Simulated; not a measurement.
`CC#CCC` + H–F → `CC#CCF` + CH₄  (substitution at a C–C bond)

Isolated molecules relaxed with PBE0-D4/def2-TZVP; ΔE leaves out vibrations. CCSD(T)/CBS adds triple-zeta CCSD(T) − MP2 to the extrapolated MP2 energy (def2 sets, frozen cores). This one scheme is used for every species. DFT in def2-TZVPP. B3LYP here is the variant with VWN-RPA as its local correlation; programs differ in this.

Question: Is it downhill or uphill in electronic energy at CCSD(T)/CBS, and by how much? (An estimate is asked.)

Answer: the program gave: Uphill: ΔE = +52.4 kJ/mol.

Question: What do these levels give: PBE-D4, PBE0-D4, revPBE, B3LYP, BHLYP, CCSD/def2-SVP? (An estimate is asked.)

Answer: Computed: PBE-D4 37.8, PBE0-D4 44.2, revPBE 31.0, B3LYP 28.4, BHLYP 33.1, CCSD/def2-SVP 37.9 kJ/mol.

Largest T1 diagnostic among the species: 0.011.

In def2-TZVPP, CCSD(T) changes the Hartree–Fock value by +17.2 kJ/mol (the triples alone add +0.8 kJ/mol) and MP2 changes it by +26.6 kJ/mol. From r2SCAN to r2SCAN0 (25 % exact exchange), in def2-TZVPP and without D4, ΔE moves by +6.7 kJ/mol. At CCSD(T), def2-SVP lies −14.1 kJ/mol from the extrapolated value and def2-TZVPP −4.7 kJ/mol.

Wall times of runs on species here (2 to 13 atoms): PBE-D4/def2-TZVPP single point (4 runs), 0.2 to 2.1 s each; PBE0-D4/def2-TZVP vibrational analysis (4 runs), 1.2 s to 4.5 min each. They ran on 2 to 4 threads of Intel Xeon Platinum 8488C (where recorded). Some hosts were shared with other jobs. The program was a development build.
